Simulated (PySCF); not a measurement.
# CH3P (phosphethene): RPA@PBE/STO-3G

Aim: the vertical singlet–triplet gap of CH3P (phosphethene) at RPA@PBE/STO-3G, from 2 runs. The job is set up through a Python script.

Program for the calculation: PySCF 2.14.0.

## Step 1: The system as given

CH3P: 5 atoms, total charge 0, spin state singlet. SMILES: `C=P`. Geometry: a GFN2-xTB relaxation, a rough one for these elements and not checked as a minimum.

Bond lengths: C1–P2 1.663 Å, C1–H3 1.078 Å, C1–H4 1.077 Å, P2–H5 1.408 Å. Angles: C1–P2–H5 97.7°, P2–C1–H3 119.7°, P2–C1–H4 124.4°, H3–C1–H4 115.8°.

## Step 2: The energy at RPA@PBE/STO-3G

run.py

```python
# phosphethene
from pyscf import gto, dft
from pyscf.gw.rpa import RPA

mol = gto.M(
    atom='''
C       -0.215490      -0.492820       0.091040
P        0.745240       0.776720       0.571430
H       -0.319450      -1.355480       0.729180
H       -0.760850      -0.526780      -0.836820
H        0.550550       1.598360      -0.554830
''',
    spin=0,
    max_memory=1860,
    verbose=4,
    basis='sto-3g',
)

mf = dft.RKS(mol)
mf.xc = 'pbe'
mf.conv_tol = 1e-10
mf.grids.level = 5
mf.kernel()
if not mf.converged:
    mf = mf.newton().run(mf.mo_coeff, mf.mo_occ)

rpa = RPA(mf, frozen=6)
rpa.kernel()
e_exx = mf.to_hf().energy_tot(mf.make_rdm1())
energy = e_exx + rpa.e_corr
print('E = %.10f Eh' % energy)
```

The run is started by

```console
$ OMP_NUM_THREADS=1 python run.py
```

The program printed:

```text
PySCF version 2.14.0

[... 74 lines left out ...]
converged SCF energy = -376.638368330709
[... 1 line left out ...]
******** <class 'pyscf.gw.rpa.RPA'> ********
method = RPA
nocc = 6  nmo = 11
frozen orbitals = 6
mem_avail = 1703.38  mem_blk = 0.00  auxlen = 152

******** <class 'pyscf.df.df.DF'> ********
auxbasis = auxmol.basis = {'H': 'def2-svp-ri', 'C': 'def2-svp-ri', 'P': 'def2-svp-ri'}
Lowest orbital energy difference:  1.7984e-01
E(RPA) = -376.032483289549  E_corr = -0.212314638348956  E_hf = -375.8201686512
E = -376.1917000135 Eh
```

It took 3.6 s on 1 thread of Intel Xeon Platinum 8259CL at 2.50GHz (Skylake/Cascade Lake), shared host; peak memory 0.19 GiB.

## Step 3: The triplet

calc.py

```python
from pyscf import gto, dft
from pyscf.gw.urpa import URPA

mol = gto.M(
    atom='''
C   -0.215490  -0.492820   0.091040
P    0.745240   0.776720   0.571430
H   -0.319450  -1.355480   0.729180
H   -0.760850  -0.526780  -0.836820
H    0.550550   1.598360  -0.554830
''',
    basis='sto-3g',
    spin=2,
    charge=0,
    verbose=4,
    max_memory=1860,
)

myscf = dft.UKS(mol)
myscf.xc = 'pbe'
myscf.conv_tol = 1e-10
myscf.grids.level = 5
myscf.kernel()
if not myscf.converged:
    myscf = myscf.newton().run(myscf.mo_coeff, myscf.mo_occ)

rpa = URPA(myscf, frozen=6)
rpa.kernel()
e_exx = myscf.to_hf().energy_tot(myscf.make_rdm1())
e_tot = e_exx + rpa.e_corr
print('Final energy', e_tot)
```

The run is started by

```console
$ OMP_NUM_THREADS=1 python calc.py
```

The program printed:

```text
PySCF version 2.14.0

[... 57 lines left out ...]
[... the frontier-level lines of each cycle are left out ...]
[... 5 lines left out ...]
[... 5 lines left out ...]
[... 5 lines left out ...]
[... 5 lines left out ...]
[... 5 lines left out ...]
[... 5 lines left out ...]
[... 5 lines left out ...]
[... 1 line left out ...]
cycle= 8 E= -376.506213043249  delta_E= -8.17e-10  |g|= 1.26e-06  |ddm|= 6.9e-05


cycle= 9 E= -376.506213043252  delta_E= -3.01e-12  |g|= 3.22e-07  |ddm|= 3.89e-06


Extra cycle  E= -376.506213043252  delta_E=    0  |g|= 1.08e-07  |ddm|= 1.15e-06
converged SCF energy = -376.506213043252  <S^2> = 2.0040565  2S+1 = 3.0027031

******** <class 'pyscf.gw.urpa.URPA'> ********
nocc = (np.int64(7), np.int64(5)), nmo = (11, 11)
frozen orbitals 6
mem_avail = 1721.10  mem_blk = 0.00  auxlen = 152

******** <class 'pyscf.df.df.DF'> ********
auxbasis = auxmol.basis = {'C': 'def2-svp-ri', 'H': 'def2-svp-ri', 'P': 'def2-svp-ri'}
Lowest orbital energy difference: ( 2.5423e-01,  3.6584e-02)
E(URPA) = -375.903722686043  E_corr = -0.13806703059976  E_hf = -375.765655655443
Final energy -376.06382573476066
```

Run time: 5.1 s. Hardware: 1 thread of Intel Xeon Platinum 8259CL at 2.50GHz (Skylake/Cascade Lake), shared host; peak memory 0.2 GiB.

## Step 4: Outcome

At RPA@PBE/STO-3G, 6 core orbitals frozen:

| quantity | value |
| --- | --- |
| singlet: total energy | -376.19170 Eh |
| singlet: dipole moment (PBE Kohn–Sham density) | 0.42 D |
| singlet: HOMO energy (PBE Kohn–Sham orbitals) | -3.74 eV |
| singlet: LUMO energy (PBE Kohn–Sham orbitals) | 1.16 eV |
| singlet: HOMO–LUMO gap (PBE Kohn–Sham orbitals) | 4.89 eV |
| singlet: RPA correlation energy (valence) | -212.3 mEh |
| triplet: total energy | -376.06383 Eh |
| triplet: dipole moment (PBE Kohn–Sham density) | 0.63 D |
| triplet: HOMO energy (PBE Kohn–Sham orbitals) (highest over α and β) | -0.02 eV |
| triplet: RPA correlation energy (valence) | -138.1 mEh |
| triplet: ⟨S²⟩ | 2.004 |
| vertical energy of the triplet above the singlet | 3.480 eV |

At this shape the triplet lies 3.48 eV (80 kcal/mol) above the singlet.
